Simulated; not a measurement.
# Volume per atom (Å³) in related cells

A. Au (fcc, Fm-3m)
B. W (bcc, Im-3m)

Plane-wave PAW calculations with the program, its PAW set soft_1. Each column's cells are at rest at that level. Cells are local rest points, mostly with their start's symmetry.

```tsv
system	PBE	r2SCAN (own geometry)
A	17.97	17.54
B	16.14	15.92
```

With PBE the value of A exceeds that of B by 1.83 Å³. With r2SCAN (own geometry) the value of A exceeds that of B by 1.62 Å³.
